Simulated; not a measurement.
# What each rung costs, and what it gives

Saddle point of C2H7NO, singlet (C₂H₄O (CC=O) + NH₃ → C₂H₄O (C=CO) + NH₃; bonds formed: H1–N7, O5–H6; bonds broken: H1–C2, H6–N7), PBE0-D4/def2-TZVP structure:

```csv
atom,x (Å),y (Å),z (Å)
H1,-0.2446,-0.2639,-0.7148
C2,0.8007,-0.9760,0.2716
C3,1.0187,0.2704,0.8702
H4,2.0540,0.6618,0.8328
O5,0.1286,1.0359,1.3131
H6,-1.0247,0.8759,0.1322
N7,-1.1872,0.4452,-0.8249
H8,-0.0343,-1.5746,0.6343
H9,1.6637,-1.5378,-0.0663
H10,-1.1217,1.1350,-1.5621
H11,-2.0533,-0.0721,-0.8860
```

Barriers are electronic and count from the start structure reached by relaxing down the imaginary mode.

Basis: as named in each row; cores frozen in the correlated methods. B3LYP uses VWN-RPA correlation. Extrapolation: Hartree–Fock as exp(−7.88 √X), correlation as X^−2.97.

Times are rough, for one single point on 4 threads of a shared host (Arm Neoverse V2).

The estimate by CCSD(T) at an estimated basis limit (MP2 extrapolated from triple and quadruple zeta, plus CCSD(T) − MP2 in triple zeta) is 34.64 kcal/mol.

```tsv
method	basis	time (s)	barrier (kcal/mol)	method less estimate
HF	STO-3G	under 1	71.32	36.68
PBE-D4	STO-3G	under 1	19.33	-15.31
SPW92	def2-SVP	under 1	9.66	-24.98
B3LYP-D4	6-31G	under 1	21.89	-12.74
PBE-D4	def2-SVP	under 1	21.19	-13.45
PBE0-D4	def2-SVP	under 1	26.12	-8.52
SPW92	def2-TZVPP	under 1	13.17	-21.47
PBE-D4	def2-TZVPP	1	24.18	-10.46
BLYP-D4	def2-TZVPP	1	28.09	-6.55
B3LYP-D4	def2-TZVPP	1	31.09	-3.55
BHLYP-D4	def2-TZVPP	1	36.37	1.73
PBE0-D4	def2-TZVPP	2	28.44	-6.20
CAM-B3LYP-D4	def2-TZVPP	2	32.13	-2.51
wB97M-V	def2-SVP	2	30.32	-4.32
r2SCAN0-D4	def2-TZVPP	2	30.00	-4.63
CCSD(T)	def2-SVP	3	37.32	2.69
r2SCAN-D4	def2-TZVPP	3	27.00	-7.64
B2PLYP	def2-TZVPP	3	32.89	-1.75
PBE-QIDH	def2-TZVPP	3	31.70	-2.93
RPA on PBE	def2-TZVPP	4	35.80	1.16
wB97X-V	def2-TZVPP	4	34.35	-0.29
wB97M-V	def2-TZVPP	5	33.32	-1.32
B97M-V	def2-TZVPP	6	32.87	-1.77
MP2	def2-QZVPP	14	32.04	-2.60
CCSD(T)	def2-TZVPP	70	35.14	0.50
```

All methods are single points on the PBE0-D4 structures.

No T1 diagnostic of these runs exceeds 0.016.
